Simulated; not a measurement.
**Lattice constants (Å) in related cells**

A. AlN (wurtzite, P6₃mc)
B. GaN (wurtzite, P6₃mc)
C. InN (wurtzite, P6₃mc)

Computed with an electronic-structure code (plane waves, PAW), its PAW set soft_1. Each column's cells are at rest at that level. No structure search was made; lower ones may exist. Distinct lengths of the conventional cell; for sheets those of the run's cell.

| cell | PBE |
|---|---|
| A | 3.130, 5.017 |
| B | 3.219, 5.243 |
| C | 3.581, 5.788 |

With PBE the first length is lowest for A and highest for C.

The program is a first-principles code.
